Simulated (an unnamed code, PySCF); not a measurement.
Dimer: HF (SMILES F) (first 2 atoms) with CH4 (SMILES C); geometry from B3LYP-D3(BJ)/def2-TZVP.
(charge 0, multiplicity 1):
```xyz
7

F     -0.309    -0.024    -0.317
H     -0.249    -0.011     0.608
C     -0.041    -0.032     2.891
H     -0.245     0.984     2.551
H      0.036    -0.026     3.977
H     -0.856    -0.698     2.604
H      0.902    -0.388     2.475
```

Quantity: the interaction energy.

Counterpoise-corrected where a basis set is named; no monomer relaxation.

Correlated levels freeze the cores. CBS: X⁻³ extrapolation of the correlation energy, Hartree–Fock from the larger set.

Programs: unnamed code (Gaussian orbitals); PySCF for the dispersion terms. Values without a source in brackets are computed.

Costs are ratios of core time to PBE/def2-TZVPPD (roughly 3 s), for whole runs (searches for the state included, and forces where a run took them) on one shared machine, so rough; each difference counts from -7.2 kJ/mol (MP2/CBS(aug-cc-pVTZ, aug-cc-pVQZ) + ΔCCSD(T)/aug-cc-pVTZ, a level with limits of its own).

```
level                         basis functions  cost  difference (kJ/mol)
----------------------------  ---------------  ----  -------------------
SVWN5/def2-TZVPPD                         162  ×0.8                 -8.7
PBE/def2-TZVPPD                           162    ×1                  0.1
revPBE-D3(BJ)/def2-TZVPPD                 162    ×1                  0.3
BLYP/def2-TZVPPD                          162    ×1                  4.4
BHLYP-D3(BJ)/def2-TZVPPD                  162    ×1                 -0.6
B3LYP-D3(BJ)/def2-TZVPPD                  162    ×1                 -0.2
CAM-B3LYP/def2-TZVPPD                     162    ×1                  0.7
CAM-B3LYP-D3(BJ)/def2-TZVPPD              162    ×1                 -0.8
B2PLYP-D3(BJ)/def2-TZVPPD                 162    ×2                  0.6
MP2/aug-cc-pVQZ                           390    ×3                  0.5
CCSD(T)/aug-cc-pVDZ                        91    ×4                  2.8
CCSD(T)/aug-cc-pVTZ                       207   ×40                  0.5
```

The unnamed code is an electronic-structure program.
